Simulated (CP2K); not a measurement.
# C2H6O2 (ethylene glycol): Pade/SZV-MOLOPT-SR-GTH (core potential)

Aim: the vertical singlet–triplet gap of C2H6O2 (ethylene glycol) at Pade/SZV-MOLOPT-SR-GTH (core potential), from 2 runs. 

The results are computed with CP2K 2026.2.

### Step 1. Starting point

C2H6O2: 10 atoms, total charge 0, spin state singlet. SMILES: `OCCO`. The shape is that of a PBE0-D4/def2-TZVP optimisation. This is a higher conformer, about 11 kJ/mol above the lowest found by a separate search.

Bond lengths: O1–C2 1.411 Å, C2–C3 1.514 Å, C3–O4 1.410 Å, O1–H5 0.959 Å, C2–H6 1.098 Å, C2–H7 1.101 Å, C3–H8 1.098 Å, C3–H9 1.092 Å, O4–H10 0.960 Å. Some angles: O1–C2–C3 107.6°, C2–C3–O4 111.8°, O1–C2–H6 112.0°, O1–C2–H7 111.2°, C3–C2–H6 109.0°, C3–C2–H7 109.3°, C2–O1–H5 108.9°, C2–C3–H8 109.3°, C2–C3–H9 109.4°, O4–C3–H8 112.0°.

### Step 2. A single-point energy at Pade/SZV-MOLOPT-SR-GTH (core potential)

Contents of qs.inp:

```
&GLOBAL
 PROJECT_NAME qs
 RUN_TYPE ENERGY
 PRINT_LEVEL MEDIUM
&END GLOBAL
&FORCE_EVAL
 METHOD QS
 &DFT
  BASIS_SET_FILE_NAME BASIS_MOLOPT
  POTENTIAL_FILE_NAME GTH_POTENTIALS
  # Quickstep
  &QS
   METHOD GPW
   EPS_DEFAULT 1.0E-10
  &END QS
  # real-space grids
  &MGRID
   CUTOFF 400
   REL_CUTOFF 50
   NGRIDS 4
  &END MGRID
  # no periodic images
  &POISSON
   PERIODIC NONE
   POISSON_SOLVER MULTIPOLE
  &END POISSON
  # self-consistent field
  &SCF
   SCF_GUESS ATOMIC
   EPS_SCF 1.0E-06
   MAX_SCF 80
   ADDED_MOS 10
   &DIAGONALIZATION
    ALGORITHM STANDARD
   &END DIAGONALIZATION
   &MIXING
    METHOD BROYDEN_MIXING
    ALPHA 0.4
    NBUFFER 4
   &END MIXING
  &END SCF
  &XC
   &XC_FUNCTIONAL PADE
   &END XC_FUNCTIONAL
  &END XC
  &PRINT
   &MOMENTS
    PERIODIC F
    REFERENCE COM
    MAX_MOMENT 1
   &END MOMENTS
   &MO ON
    ENERGIES T
    OCCUPATION_NUMBERS T
    NDIGITS 6
    &EACH
     QS_SCF 0
    &END EACH
    ADD_LAST NUMERIC
   &END MO
   &HIRSHFELD OFF
   &END HIRSHFELD
  &END PRINT
 &END DFT
 # structure
 &SUBSYS
  &CELL
   ABC 11.4 10 9.9
   PERIODIC NONE
  &END CELL
  &COORD
   O      4.027500     5.105200     4.599550
   C      5.378700     5.507200     4.551250
   C      6.184800     4.501800     5.346150
   O      7.556900     4.825800     5.361050
   H      3.490800     5.768700     4.162050
   H      5.526500     6.505200     4.983850
   H      5.749700     5.533000     3.514450
   H      6.003500     3.494800     4.948850
   H      5.850600     4.509500     6.385550
   H      7.909200     4.701600     4.476450
  &END COORD
  &KIND O
   BASIS_SET SZV-MOLOPT-SR-GTH-q6
   POTENTIAL GTH-PADE-q6
  &END KIND
  &KIND C
   BASIS_SET SZV-MOLOPT-SR-GTH-q4
   POTENTIAL GTH-PADE-q4
  &END KIND
  &KIND H
   BASIS_SET SZV-MOLOPT-SR-GTH-q1
   POTENTIAL GTH-PADE-q1
  &END KIND
 &END SUBSYS
&END FORCE_EVAL
```

Command:

```sh
$ OMP_NUM_THREADS=1 cp2k.psmp -i qs.inp > qs.out 2>&1
```

What it wrote:

```text
CP2K| version string:                                       CP2K version 2026.2
[...]
 GLOBAL| Method name                                                        CP2K
[...]
 GLOBAL| Run type                                                         ENERGY
[...]
 *** WARNING in qs_environment.F:2210 :: More added MOs requested than     ***
 *** available. The full set of unoccupied MOs will be used. Use           ***
 *** 'ADDED_MOS -1' to always use all available MOs and to get rid of this ***
[...]
 DFT| Spin restricted Kohn-Sham (RKS) calculation                            RKS
 DFT| Multiplicity                                                             1
[...]
 DFT| Charge                                                                   0
[...]
 FUNCTIONAL| PADE:
 QS| Method:                                                                 GPW
[...]
 QS| Density cutoff [a.u.]:                                                200.0
[...]
 QS| Relative density cutoff [a.u.]:                                        25.0
[...]
                             - Atoms:                                         10
[...]
                             - Spherical basis functions:                     22
[...]
 Number of electrons:                                                         26
[...]
     1 NoMix/Diag. 0.40E+00    1.1     1.37806725       -45.8143851412 -4.58E+01
[...]
    19 Broy./Diag. 0.40E+00    2.3     0.00000068       -46.7021150931  1.65E-06
  *** SCF run converged in    19 steps ***
[...]
  Overlap energy of the core charge distribution:               0.00000207751449
  Self energy of the core charge distribution:               -116.36472600428064
  Core Hamiltonian energy:                                     35.55119719090615
  Hartree energy:                                              46.64623957165639
  Exchange-correlation energy:                                -12.53482792884735
  Total energy:                                               -46.70211509305095
[...]
                     Mulliken Population Analysis
 #  Atom  Element  Kind  Atomic population                           Net charge
       1     O        1          6.598735                             -0.598735
       2     C        2          4.044531                             -0.044531
       3     C        2          4.036769                             -0.036769
       4     O        1          6.593995                             -0.593995
       5     H        3          0.633352                              0.366648
       6     H        3          0.866717                              0.133283
       7     H        3          0.880708                              0.119292
       8     H        3          0.864365                              0.135635
       9     H        3          0.842191                              0.157809
      10     H        3          0.638637                              0.361363
 # Total charge                             26.000000                 -0.000000
[...]
  Dipole moment [Debye]
    X= -0.3989869E+00 Y=  0.1086107E+01 Z= -0.2483633E+01  Total=      2.7399362
 ENERGY| Total FORCE_EVAL ( QS ) energy [hartree]            -46.702115093050949
[...]
```

It took 45 s on 1 thread of Intel Xeon at 2.50GHz (Skylake/Cascade Lake), shared host; peak memory 1.3 GiB.

### Step 3. The triplet

Contents of run.inp:

```
&GLOBAL
  PROJECT_NAME run
  RUN_TYPE ENERGY
  PRINT_LEVEL MEDIUM
&END GLOBAL
&FORCE_EVAL
  METHOD Quickstep
  &DFT
    BASIS_SET_FILE_NAME BASIS_MOLOPT
    POTENTIAL_FILE_NAME GTH_POTENTIALS
    CHARGE 0
    MULTIPLICITY 3
    UKS T
    &QS
      METHOD GPW
      EPS_DEFAULT 1.0E-10
    &END QS
    &MGRID
      CUTOFF 400
      REL_CUTOFF 50
      NGRIDS 4
    &END MGRID
    &POISSON
      PERIODIC NONE
      POISSON_SOLVER MULTIPOLE
    &END POISSON
    &SCF
      SCF_GUESS ATOMIC
      EPS_SCF 1.0E-06
      MAX_SCF 30
      &OT ON
        MINIMIZER DIIS
        PRECONDITIONER FULL_ALL
      &END OT
      &OUTER_SCF
        EPS_SCF 1.0E-06
        MAX_SCF 5
      &END OUTER_SCF
    &END SCF
    &XC
      &XC_FUNCTIONAL PADE
      &END XC_FUNCTIONAL
    &END XC
    &PRINT
      &MOMENTS
        PERIODIC F
        REFERENCE COM
        MAX_MOMENT 1
      &END MOMENTS
      &MO_CUBES
        NLUMO 5
        NHOMO -1
        WRITE_CUBE F
      &END MO_CUBES
      &HIRSHFELD OFF
      &END HIRSHFELD
    &END PRINT
  &END DFT
  &SUBSYS
    &CELL
      ABC [angstrom] 11.4 10 9.9
      PERIODIC NONE
    &END CELL
    &COORD
      UNIT bohr
      O     -3.2730056     0.1035570    -0.4404952
      C     -0.7196077     0.8632269    -0.5317689
      C      0.8037005    -1.0367038     0.9703744
      O      3.3965937    -0.4244325     0.9985313
      H     -4.2872217     1.3573903    -1.2672503
      H     -0.4403062     2.7491736     0.2857266
      H     -0.0185193     0.9119818    -2.4910370
      H      0.4610932    -2.9396580     0.2195862
      H      0.1721540    -1.0221529     2.9345557
      H      4.0623443    -0.6591365    -0.6731204
    &END COORD
    &TOPOLOGY
      &CENTER_COORDINATES
      &END CENTER_COORDINATES
    &END TOPOLOGY
    &KIND O
      BASIS_SET SZV-MOLOPT-SR-GTH-q6
      POTENTIAL GTH-PADE-q6
    &END KIND
    &KIND C
      BASIS_SET SZV-MOLOPT-SR-GTH-q4
      POTENTIAL GTH-PADE-q4
    &END KIND
    &KIND H
      BASIS_SET SZV-MOLOPT-SR-GTH-q1
      POTENTIAL GTH-PADE-q1
    &END KIND
  &END SUBSYS
&END FORCE_EVAL
```

Command:

```sh
$ OMP_NUM_THREADS=1 cp2k.psmp run.inp > run.out
```

What it wrote:

```text
CP2K| version string:                                       CP2K version 2026.2
[...]
 GLOBAL| Method name                                                        CP2K
[...]
 GLOBAL| Run type                                                         ENERGY
[...]
 DFT| Spin unrestricted (spin-polarized) Kohn-Sham calculation               UKS
 DFT| Multiplicity                                                             3
[...]
 DFT| Charge                                                                   0
[...]
 FUNCTIONAL| PADE:
 QS| Method:                                                                 GPW
[...]
 QS| Density cutoff [a.u.]:                                                200.0
[...]
 QS| Relative density cutoff [a.u.]:                                        25.0
[...]
                             - Atoms:                                         10
[...]
                             - Spherical basis functions:                     22
[...]
 Number of electrons:                                                         14
[...]
     1 OT DIIS     0.15E+00    2.7     0.19060038       -43.6750363765 -4.37E+01
[...]
    12 OT DIIS     0.15E+00    4.2     0.00000061       -46.3369351670 -8.53E-11
  *** SCF run converged in    12 steps ***
[...]
  Overlap energy of the core charge distribution:               0.00000207751456
  Self energy of the core charge distribution:               -116.36472600428064
  Core Hamiltonian energy:                                     36.12266473103291
  Hartree energy:                                              46.43476503481288
  Exchange-correlation energy:                                -12.52964100609352
  Total energy:                                               -46.33693516701379
[...]
                     Mulliken Population Analysis
 #  Atom  Element  Kind  Atomic population (alpha,beta) Net charge  Spin moment
       1     O        1         3.510108     2.942239    -0.452347     0.567870
       2     C        2         2.267852     1.860734    -0.128585     0.407118
       3     C        2         2.228442     1.899782    -0.128224     0.328661
       4     O        1         3.502333     2.949322    -0.451655     0.553011
       5     H        3         0.361567     0.308281     0.330152     0.053286
       6     H        3         0.442744     0.441020     0.116236     0.001724
       7     H        3         0.462085     0.413576     0.124339     0.048508
       8     H        3         0.446851     0.434031     0.119118     0.012820
       9     H        3         0.435465     0.435276     0.129260     0.000189
      10     H        3         0.342553     0.315740     0.341707     0.026813
 # Total charge and spin       14.000000    12.000000     0.000000     2.000000
[...]
  Dipole moment [Debye]
    X= -0.1872465E+00 Y=  0.1000300E+01 Z= -0.2344529E+01  Total=      2.5558713
[...]
 HOMO - LUMO gap [eV] :    0.038599
 ENERGY| Total FORCE_EVAL ( QS ) energy [hartree]            -46.336935167013792
[...]
```

It took 2.9 min on 1 thread of Intel Xeon at 2.50GHz (Skylake/Cascade Lake), shared host; peak memory 0.92 GiB.

### Step 4. Results

Level: Pade/SZV-MOLOPT-SR-GTH (core potential).

```
                                        quantity         value
                           singlet: total energy  -46.70212 Eh
                          singlet: dipole moment        2.74 D
                            singlet: HOMO energy      -5.25 eV
                            singlet: LUMO energy       4.63 eV
                          singlet: HOMO–LUMO gap       9.88 eV
                           triplet: total energy  -46.33694 Eh
                          triplet: dipole moment        2.56 D
                                   triplet: ⟨S²⟩         2.001
vertical energy of the triplet above the singlet      9.937 eV
```

At this shape the triplet lies 9.94 eV (959 kJ/mol) above the singlet. In a minimal basis such a difference can be off by several eV, whatever the method. Mulliken charges (singlet) run from -0.60 on O1 to +0.37 on H5; they depend strongly on the basis. Mulliken charges (triplet) run from -0.45 on O1 to +0.34 on H10.
